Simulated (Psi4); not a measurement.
**C2HClF2 (SMILES FC(F)=CCl) at MP2/cc-pwCVTZ (density fitting, density fitting for correlation, sweep point 5)**

What is the vertical electron affinity of C2HClF2 at MP2/cc-pwCVTZ (density fitting, density fitting for correlation, sweep point 5)? Input form: a Python script.

Program for the calculation: Psi4 1.11.

**1. The system as given**

C2HClF2 has 6 atoms, charge 0, and is taken as a singlet. SMILES: `FC(F)=CCl`. The coordinates come from a PBE0-D4/def2-TZVP relaxation.

Bond lengths: F1–C2 1.312 Å, C2–F3 1.305 Å, C2–C4 1.321 Å, C4–Cl5 1.706 Å, C4–H6 1.079 Å. Angles: F1–C2–F3 111.1°, F1–C2–C4 123.1°, F3–C2–C4 125.8°, C2–C4–Cl5 122.3°, C2–C4–H6 120.1°, Cl5–C4–H6 117.5°.

**2. The energy at MP2/cc-pwCVTZ (density fitting, density fitting for correlation, sweep point 5)**

The input, c2hclf2.py:

```python
import psi4

psi4.set_memory(1600000000)
psi4.set_num_threads(1)
psi4.set_output_file('c2hclf2.out', False)

molecule = psi4.geometry("""
0 1
F      0.901010    -0.810380     1.342040
C      0.267650    -0.562200     0.220370
F      0.192510    -1.632620    -0.522730
C     -0.218360     0.626770    -0.086550
Cl    -1.039010     0.926430    -1.552100
H     -0.103800     1.452000     0.598970
symmetry c1
""")

psi4.set_options({
    'basis': 'cc-pwCVTZ',
    'puream': True,
    'scf_type': 'df',
    'num_frozen_docc': 0,
})

E, wfn = psi4.energy('mp2', molecule=molecule, return_wfn=True)
print('E =', round(E, 9))
```

The run is started by

```sh
$ python c2hclf2.py
```

c2hclf2.out, cut to the lines that bear on the results:

```text
[...]
  Running in c1 symmetry.
[...]
  Nuclear repulsion =  213.574873883427927
[...]
  Multiplicity = 1
[...]
  Nalpha       = 24
  Nbeta        = 24
[...]
    Number of basis functions: 245
[...]
   @DF-RHF iter   1:  -734.71071229949609   -3.46889e-01   1.72232e-03 DIIS/ADIIS
[...]
   @DF-RHF iter  12:  -734.77874487317649   -1.34150e-11   4.37492e-09 DIIS
[...]
    Orbital Energies [Eh]
    ---------------------
    Doubly Occupied:
       1A   -104.857577     2A    -26.361596     3A    -26.360767
       4A    -11.442480     5A    -11.307684     6A    -10.582356
       7A     -8.049107     8A     -8.047478     9A     -8.047391
      10A     -1.724484    11A     -1.658785    12A     -1.182793
      13A     -1.041898    14A     -0.893115    15A     -0.822472
      16A     -0.782497    17A     -0.762937    18A     -0.706004
      19A     -0.685818    20A     -0.665676    21A     -0.601022
      22A     -0.528537    23A     -0.471529    24A     -0.378478
[...]
  @DF-RHF Final Energy:  -734.77874487317649
   => Energetics <=
    Nuclear Repulsion Energy =            213.5748738834279266
    One-Electron Energy =               -1440.7822776222808443
    Two-Electron Energy =                 492.4286588656764252
    Total Energy =                       -734.7787448731764925
[...]
 Multipole Moments:
 ------------------------------------------------------------------------------------
     Multipole            Electronic (a.u.)      Nuclear  (a.u.)        Total (a.u.)
 ------------------------------------------------------------------------------------
 L = 1.  Multiply by 2.5417464519 to convert [e a0] to [Debye]
 Dipole X            :          0.5344307           -0.4645792            0.0698515
 Dipole Y            :         -2.2783504            2.5935583            0.3152079
 Dipole Z            :         -0.2010415            0.5147756            0.3137341
 Magnitude           :                                                    0.4501825
[...]
```

The script printed:

```text
E = -736.300095452
```

Run time: 8.4 s. Hardware: 1 thread of Intel Xeon at 2.70GHz, shared host; peak memory 0.62 GiB.

**3. The doublet anion**

The input, job.py:

```python
import psi4

psi4.set_memory('1600 MB')
psi4.set_num_threads(1)
psi4.set_output_file('output.dat', False)

molecule = psi4.geometry("""
-1 2
F      0.901010    -0.810380     1.342040
C      0.267650    -0.562200     0.220370
F      0.192510    -1.632620    -0.522730
C     -0.218360     0.626770    -0.086550
Cl    -1.039010     0.926430    -1.552100
H     -0.103800     1.452000     0.598970
symmetry c1
""")

options = {'reference': 'uhf', 'puream': True, 'scf_type': 'df', 'num_frozen_docc': 0, 'maxiter': 100}
psi4.set_options(options)

result, w = psi4.energy('mp2/cc-pwCVTZ', return_wfn=True)
print(f'total energy {result:.8f} hartree = {result * 27.211386:.5f} eV')
```

The run is started by

```sh
$ python job.py
```

output.dat, cut to the lines that bear on the results:

```text
[...]
  Running in c1 symmetry.
[...]
  Nuclear repulsion =  213.574873883427927
[...]
  Multiplicity = 2
[...]
  Nalpha       = 25
  Nbeta        = 24
[...]
    Number of basis functions: 245
[...]
   @DF-UHF iter   1:  -734.56387511047433   -2.00052e-01   1.92131e-03 ADIIS/DIIS
[...]
   @DF-UHF iter  18:  -734.66561091996209   -7.38964e-11   6.71895e-09 DIIS
[...]
   @S^2 Observed:                7.684392001E-01
[...]
    Orbital Energies [Eh]
    ---------------------
    Alpha Occupied:
       1A   -104.624473     2A    -26.100938     3A    -26.097785
       4A    -11.091814     5A    -10.994164     6A    -10.348532
       7A     -7.814880     8A     -7.814528     9A     -7.814411
      10A     -1.466900    11A     -1.402961    12A     -0.932369
      13A     -0.780385    14A     -0.636240    15A     -0.563268
      16A     -0.556746    17A     -0.510643    18A     -0.477497
      19A     -0.433096    20A     -0.398012    21A     -0.350608
      22A     -0.309779    23A     -0.241299    24A     -0.182023
      25A      0.064272
    Alpha Virtual:
[...]
  @DF-UHF Final Energy:  -734.66561091996209
   => Energetics <=
    Nuclear Repulsion Energy =            213.5748738834279266
    One-Electron Energy =               -1452.9851403119610040
    Two-Electron Energy =                 504.7446555085709292
    Total Energy =                       -734.6656109199620914
  UHF NO Occupations:
  HONO-2 :   23  A 1.9977428
  HONO-1 :   24  A 1.9946925
[...]
 Multipole Moments:
 ------------------------------------------------------------------------------------
     Multipole            Electronic (a.u.)      Nuclear  (a.u.)        Total (a.u.)
 ------------------------------------------------------------------------------------
 L = 1.  Multiply by 2.5417464519 to convert [e a0] to [Debye]
 Dipole X            :          0.5487675           -0.4645792            0.0841883
 Dipole Y            :         -2.8577936            2.5935583           -0.2642353
 Dipole Z            :         -0.4939420            0.5147756            0.0208335
 Magnitude           :                                                    0.2781043
[...]
```

On the terminal:

```text
total energy -736.19401377 hartree = -20032.85948 eV
```

Wall time 14 s (1 thread of Intel Xeon at 2.70GHz, shared host); peak memory 0.63 GiB.

**4. Outcome**

At MP2/cc-pwCVTZ (density fitting, density fitting for correlation, sweep point 5):

```
                                                                 quantity          value
                                            singlet C2HClF2: total energy  -736.30010 Eh
                     singlet C2HClF2: HOMO energy (Hartree–Fock orbitals)      -10.30 eV
                     singlet C2HClF2: LUMO energy (Hartree–Fock orbitals)        4.22 eV
                   singlet C2HClF2: HOMO–LUMO gap (Hartree–Fock orbitals)       14.52 eV
                                      singlet C2HClF2: correlation energy    -1521.4 mEh
                                              doublet anion: total energy  -736.19401 Eh
doublet anion: HOMO energy (Hartree–Fock orbitals) (highest over α and β)        1.75 eV
 doublet anion: LUMO energy (Hartree–Fock orbitals) (lowest over α and β)        9.42 eV
                                        doublet anion: correlation energy    -1528.4 mEh
                         doublet anion: ⟨S²⟩ of the reference determinant          0.768
                        vertical electron affinity (to the doublet anion)      -2.887 eV
```

**Reading.** The anion lies 2.89 eV (67 kcal/mol) above the neutral: the electron isn't bound at this level, and such a value depends on the basis. Without diffuse functions anions come out too high. The HOMO (doublet anion) lies at positive energy, 1.75 eV: the electron is unbound at this level or held by a compact basis; values depend on the basis.
